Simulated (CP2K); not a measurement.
# AlH2O (SMILES [O][AlH2]): U-revPBE-D3(BJ)/TZV2P-MOLOPT-PBE-GTH (core potential)

What is the vertical doublet–quartet gap of AlH2O at U-revPBE-D3(BJ)/TZV2P-MOLOPT-PBE-GTH (core potential)? 

The results are computed with CP2K 2026.2.

1 further run of the same task is left out (it didn't finish). Runs told in other sessions of the task aren't counted.

**1. Starting point**

The species is AlH2O (4 atoms), meant as a doublet with charge 0. SMILES: `[O][AlH2]`. The coordinates come from a PBE0-D4/def2-TZVP relaxation.

Bond lengths: O1–Al2 1.727 Å, Al2–H3 1.578 Å, Al2–H4 1.578 Å. Angles: O1–Al2–H3 115.8°, O1–Al2–H4 115.8°, H3–Al2–H4 128.3°.

**2. The energy at U-revPBE-D3(BJ)/TZV2P-MOLOPT-PBE-GTH (core potential)**

File molecule.inp:

```
&GLOBAL
   PROJECT_NAME molecule
   RUN_TYPE ENERGY
   PRINT_LEVEL MEDIUM
&END
&FORCE_EVAL
   METHOD QUICKSTEP
   &DFT
      BASIS_SET_FILE_NAME BASIS_MOLOPT_UZH
      POTENTIAL_FILE_NAME POTENTIAL_UZH
      MULTIPLICITY 2
      UKS T
      # Quickstep
      &QS
         METHOD GPW
         EPS_DEFAULT 1.0E-10
      &END
      &MGRID
         CUTOFF 400
         REL_CUTOFF 50
         NGRIDS 4
      &END
      # isolated system
      &POISSON
         PERIODIC NONE
         POISSON_SOLVER MULTIPOLE
      &END
      # SCF settings
      &SCF
         SCF_GUESS ATOMIC
         EPS_SCF 1.0E-05
         MAX_SCF 40
         &OT
            MINIMIZER DIIS
            PRECONDITIONER FULL_ALL
         &END
         &OUTER_SCF
            EPS_SCF 1.0E-05
            MAX_SCF 2
         &END
      &END
      # exchange and correlation
      &XC
         &XC_FUNCTIONAL
            &PBE
               PARAMETRIZATION REVPBE
            &END
         &END
         &VDW_POTENTIAL
            POTENTIAL_TYPE PAIR_POTENTIAL
            &PAIR_POTENTIAL
               TYPE DFTD3(BJ)
               PARAMETER_FILE_NAME dftd3.dat
               REFERENCE_FUNCTIONAL revPBE
               R_CUTOFF 15
            &END
         &END
      &END
      &PRINT
         &MOMENTS
            PERIODIC F
            REFERENCE COM
            MAX_MOMENT 1
         &END
         &MO_CUBES
            NLUMO 2
            NHOMO -1
            WRITE_CUBE F
         &END
         &HIRSHFELD OFF
         &END
      &END
   &END
   # structure
   &SUBSYS
      &CELL
         ABC 9.3 9 9.5
         PERIODIC NONE
      &END
      &COORD
         O      0.062600    -0.856300     1.401400
         Al     0.011300     0.029900    -0.080400
         H     -1.149600    -0.360800    -1.076000
         H      1.131100     1.126800    -0.265300
      &END
      &TOPOLOGY
         &CENTER_COORDINATES
         &END
      &END
      &KIND O
         BASIS_SET TZV2P-MOLOPT-PBE-GTH-q6
         POTENTIAL GTH-PBE-q6
      &END
      &KIND Al
         BASIS_SET TZV2P-MOLOPT-PBE-GTH-q3
         POTENTIAL GTH-PBE-q3
      &END
      &KIND H
         BASIS_SET TZV2P-MOLOPT-PBE-GTH-q1
         POTENTIAL GTH-PBE-q1
      &END
   &END
&END
```

Launch:

```bash
$ OMP_NUM_THREADS=1 cp2k.psmp -i molecule.inp -o molecule.out
```

Output, cut to the lines that bear on the results:

```text
CP2K| version string:                                       CP2K version 2026.2
[...]
 GLOBAL| Method name                                                        CP2K
[...]
 GLOBAL| Run type                                                         ENERGY
[...]
 DFT| Spin unrestricted (spin-polarized) Kohn-Sham calculation               UKS
 DFT| Multiplicity                                                             2
[...]
 DFT| Charge                                                                   0
[...]
 FUNCTIONAL| PBE:
[...]
 QS| Method:                                                                 GPW
[...]
 QS| Density cutoff [a.u.]:                                                200.0
[...]
 QS| Relative density cutoff [a.u.]:                                        25.0
[...]
                             - Atoms:                                          4
[...]
                             - Spherical basis functions:                     86
[...]
 Number of electrons:                                                          6
[...]
     1 OT DIIS     0.15E+00    1.8     0.05844357       -18.7092757754 -1.87E+01
[...]
     9 OT DIIS     0.15E+00    1.9     0.00000621       -19.2195765631 -2.25E-08
  *** SCF run converged in     9 steps ***
[...]
  Overlap energy of the core charge distribution:               0.00000000385728
  Self energy of the core charge distribution:                -49.99604773627390
  Core Hamiltonian energy:                                     13.84702304147957
  Hartree energy:                                              21.86568899156196
  Exchange-correlation energy:                                 -4.93294884912331
  Dispersion energy:                                           -0.00329201464876
  Total energy:                                               -19.21957656314717
[...]
                     Mulliken Population Analysis
 #  Atom  Element  Kind  Atomic population (alpha,beta) Net charge  Spin moment
       1     O        1         3.686069     2.779935    -0.466003     0.906134
       2     Al       2         1.155958     1.171402     0.672640    -0.015444
       3     H        3         0.579025     0.524262    -0.103287     0.054763
       4     H        3         0.578948     0.524402    -0.103350     0.054547
 # Total charge and spin        6.000000     5.000000    -0.000000     1.000000
[...]
  Dipole moment [Debye]
    X= -0.5582435E-01 Y=  0.1004141E+01 Z= -0.1677790E+01  Total=      1.9561174
[...]
 WARNING : did not converge in ot_eigensolver
 number of iterations          299  exceeded maximum
 current gradient / target gradient   1.5481468863350045E-004  /    1.0000000000000001E-005
[...]
 WARNING : did not converge in ot_eigensolver
 number of iterations          299  exceeded maximum
 current gradient / target gradient   3.1882300090231050E-005  /    1.0000000000000001E-005
[...]
 HOMO - LUMO gap [eV] :    1.634566
 ENERGY| Total FORCE_EVAL ( QS ) energy [hartree]            -19.219576563147168
[...]
```

Run time: 100 s. Hardware: 1 thread of Arm Neoverse V1, shared host; peak memory 0.93 GiB.

**3. The quartet**

File calc.inp:

```
&global
 project_name calc
 run_type ENERGY
 print_level MEDIUM
&end global
&force_eval
 method QS
 &dft
  basis_set_file_name BASIS_MOLOPT_UZH
  potential_file_name POTENTIAL_UZH
  multiplicity 4
  spin_polarized T
  # Quickstep
  &qs
   method GPW
   eps_default 1.0E-10
  &end qs
  # real-space grids
  &mgrid
   cutoff 400
   rel_cutoff 50
   ngrids 4
  &end mgrid
  # no periodic images
  &poisson
   periodic NONE
   poisson_solver MULTIPOLE
  &end poisson
  # SCF settings
  &scf
   scf_guess ATOMIC
   eps_scf 1.0E-05
   max_scf 40
   &ot
    minimizer DIIS
    preconditioner FULL_ALL
   &end ot
   &outer_scf
    eps_scf 1.0E-05
    max_scf 2
   &end outer_scf
  &end scf
  # functional
  &xc
   &xc_functional
    &pbe
     parametrization REVPBE
    &end pbe
   &end xc_functional
   &vdw_potential
    potential_type PAIR_POTENTIAL
    &pair_potential
     type DFTD3(BJ)
     parameter_file_name dftd3.dat
     reference_functional revPBE
     r_cutoff 15
    &end pair_potential
   &end vdw_potential
  &end xc
  # extra output
  &print
   &moments
    periodic F
    reference COM
    max_moment 1
   &end moments
   &mo_cubes
    nlumo 2
    nhomo -1
    write_cube F
   &end mo_cubes
   &hirshfeld OFF
   &end hirshfeld
  &end print
 &end dft
 # structure
 &subsys
  # vacuum box
  &cell
   abc 9.3 9 9.5
   periodic NONE
  &end cell
  &coord
   O      0.062600    -0.856300     1.401400
   Al     0.011300     0.029900    -0.080400
   H     -1.149600    -0.360800    -1.076000
   H      1.131100     1.126800    -0.265300
  &end coord
  &topology
   &center_coordinates
   &end center_coordinates
  &end topology
  &kind O
   basis_set TZV2P-MOLOPT-PBE-GTH-q6
   potential GTH-PBE-q6
  &end kind
  &kind Al
   basis_set TZV2P-MOLOPT-PBE-GTH-q3
   potential GTH-PBE-q3
  &end kind
  &kind H
   basis_set TZV2P-MOLOPT-PBE-GTH-q1
   potential GTH-PBE-q1
  &end kind
 &end subsys
&end force_eval
```

Launch:

```bash
$ OMP_NUM_THREADS=1 cp2k.psmp calc.inp > calc.out
```

Output, cut to the lines that bear on the results:

```text
CP2K| version string:                                       CP2K version 2026.2
[...]
 GLOBAL| Method name                                                        CP2K
[...]
 GLOBAL| Run type                                                         ENERGY
[...]
 DFT| Spin unrestricted (spin-polarized) Kohn-Sham calculation               UKS
 DFT| Multiplicity                                                             4
[...]
 DFT| Charge                                                                   0
[...]
 FUNCTIONAL| PBE:
[...]
 QS| Method:                                                                 GPW
[...]
 QS| Density cutoff [a.u.]:                                                200.0
[...]
 QS| Relative density cutoff [a.u.]:                                        25.0
[...]
                             - Atoms:                                          4
[...]
                             - Spherical basis functions:                     86
[...]
 Number of electrons:                                                          7
[...]
     1 OT DIIS     0.15E+00    1.8     0.05420096       -18.5655751595 -1.86E+01
[...]
    30 OT DIIS     0.15E+00    1.9     0.00000837       -19.0406958483 -6.74E-08
  *** SCF run converged in    30 steps ***
[...]
  Overlap energy of the core charge distribution:               0.00000000385728
  Self energy of the core charge distribution:                -49.99604773627390
  Core Hamiltonian energy:                                     13.86031776420346
  Hartree energy:                                              21.95604115915778
  Exchange-correlation energy:                                 -4.85771502456393
  Dispersion energy:                                           -0.00329201464876
  Total energy:                                               -19.04069584826806
[...]
  Dipole moment [Debye]
    X= -0.3934605E-03 Y=  0.9409206E-01 Z= -0.1633426E+00  Total=      0.1885054
[...]
 WARNING : did not converge in ot_eigensolver
 number of iterations          299  exceeded maximum
 current gradient / target gradient   5.5143048125148126E-004  /    1.0000000000000001E-005
[...]
 HOMO - LUMO gap [eV] :    1.309539
 ENERGY| Total FORCE_EVAL ( QS ) energy [hartree]            -19.040695848268061
[...]
```

It took 62 s on 1 thread of Arm Neoverse V1, shared host; peak memory 0.93 GiB.

**4. Results**

At U-revPBE-D3(BJ)/TZV2P-MOLOPT-PBE-GTH (core potential):

```
                                        quantity         value
                           doublet: total energy  -19.21958 Eh
                          doublet: dipole moment        1.96 D
     doublet: HOMO energy (highest over α and β)      -7.25 eV
      doublet: LUMO energy (lowest over α and β)      -5.61 eV
                      doublet: dispersion energy  -8.64 kJ/mol
                                   doublet: ⟨S²⟩         0.755
                           quartet: total energy  -19.04070 Eh
                          quartet: dipole moment        0.19 D
     quartet: HOMO energy (highest over α and β)      -3.12 eV
                      quartet: dispersion energy  -8.64 kJ/mol
                                   quartet: ⟨S²⟩         3.758
vertical energy of the quartet above the doublet      4.868 eV
```

In words: At this shape the quartet lies 4.87 eV (470 kJ/mol) above the doublet.
